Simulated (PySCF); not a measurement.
An unknown is described by computed data only.

Elements present: C, H and S. Monoisotopic mass: 74.0190 u.

| Quantity | Value |
| --- | --- |
| 13C NMR | chemical shifts (computed TMS as zero) by class: 35.6 (2 C), 34.8 (1 C) ppm [GIAO KT2/pcSseg-2] |
| 1H NMR | chemical shifts (computed TMS as zero) by class: 3.37 (4 H), 3.04 (2 H) ppm [GIAO KT2/pcSseg-2] |
| NMR, other nuclei | isotropic shieldings of nuclei other than C and H, by class: 453 (1 S) ppm [GIAO KT2/pcSseg-2] |
| Dipole | 1.92 D [KT2/pcSseg-2] |
| Rotational structure | rotational constants A, B, C: 10.177, 6.675, 4.458 GHz [PBE0-D3(BJ)/def2-SVP] |

The electronic properties come from PySCF, for the isolated species, density fitting. Levels stand in brackets. Isolated species at its PBE0-D3(BJ)/def2-SVP geometry, gas phase. Each NMR value is the plain mean over a class of atoms that symmetry, rotation or inversion makes alike.

Q: Which formula fits the mass and the elements?

A: C3H6S (calculated 74.0190). No other formula that holds each of these elements comes within 0.0003 u with a fitting electron parity and a possible valence count.

Q: Give a SMILES that accounts for the data.

A: Numbering: `[CH2:1]1[CH2:2][S:3][CH2:4]1`. Its formula, C3H6S, gives 1 degree of unsaturation: 1 ring and 0 π bonds in the structure found. 3 carbons fall into 2 classes; from least to most shielded: ring sp3 carbon bound to sulfur [C2/C4] (35.6 ppm, 2 C), four-membered-ring carbon [C1] (34.8 ppm). Hydrogen classes from least to most shielded: 4 H on 2 like atoms (sp3 carbon bound to sulfur), C2/C4 (3.37 ppm, a mean of values up to 1.1 ppm apart in this geometry), 2 H on a four-membered-ring carbon, C1 (3.04 ppm, a mean of values up to 1.1 ppm apart in this geometry). The other shieldings belong to: 453 ppm, sulfide sulfur [S3]. The optimised geometry has point group Cs and is an asymmetric top. Structure: thietane (`C1CSC1`). Computed isomers that give other values at the same levels: `C=CSC` (rotational constant A: 18.583 GHz; this holds for the one conformer computed); `CC(C)=S` (rotational constant A: 8.763 GHz; this holds for the one conformer computed); `C[C@H]1CS1` (rotational constant A: 11.720 GHz; this holds for the one conformer computed). The assignments are read from this structure; whether some other isomer fits the data as well wasn't checked.

Wall times with 10 atoms in the input: PBE0-D3(BJ)/def2-SVP geometry optimisation (4 runs), 11 to 28 s each; KT2/pcSseg-2 NMR shielding, 30 s. They ran on one thread of Arm Neoverse N1 or Arm Neoverse V2 (where recorded). This isn't a like-for-like benchmark. Some hosts were shared, so the times are rough.
